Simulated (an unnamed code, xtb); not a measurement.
## C2HOS: 4 structures ranked

4 gas-phase structures of C2HOS, found in a search over its isomers (lower ones may exist). Each was relaxed with GFN2-xTB; where two conformers were screened, the lower at r2SCAN-D4/def2-SVP is listed:

A. `O=C[C]=S`, a doublet
B. `OC#C[S]`, a doublet
C. `O=C=C[S]`, a doublet
D. `O=C=[C]S`, a doublet

Q: Which do you expect lowest at r2SCAN-D4/def2-SVP, and how would the others follow?

A: Calculated order at r2SCAN-D4/def2-SVP: C (0.0), D (73.6), A (82.5), B (131.7) kJ/mol.

Energies above the lowest of each column, in kJ/mol; the last columns are at PBE0-D3(BJ)/def2-SVP geometries and were run for some of them only (a dash: not run or not comparable):

| structure | GFN2-xTB | HF/STO-3G | r2SCAN-D4/def2-SVP | PBE0-D3(BJ)/def2-SVP | CCSD(T)/def2-SVP |
| --- | --- | --- | --- | --- | --- |
| C | 0.0 | 0.0 | 0.0 | 0.0 | 0.0 |
| D | 60.3 | 75.2 | 73.6 | 80.8 | 91.2 |
| A | 89.3 | 38.4 | 82.5 | 87.5 | 81.2 |
| B | 77.5 | 53.5 | 131.7 | – | – |

Every level run on C puts it lowest or level with the lowest. CCSD(T)/def2-SVP orders those it was run on as C (0.0), A (81.2), D (91.2) kJ/mol. Flexible structures stand in one conformer each, not always the lowest. Frequencies (PBE0-D3(BJ)/def2-SVP) were run for A, C, D alone. Open shells are spin-unrestricted, some with notable spin contamination. Large T1 diagnostics make some coupled-cluster values less sure.

Over these structures GFN2-xTB departs from r2SCAN-D4/def2-SVP by 19.5 kJ/mol on average once a common shift is removed. The r2SCAN-D4/def2-SVP energy: about 2.3 s on a shared host (unnamed code).

Hardware for the timed runs behind this: one thread of Arm Neoverse V2. The machines were shared with other jobs. The unnamed code was a development build.
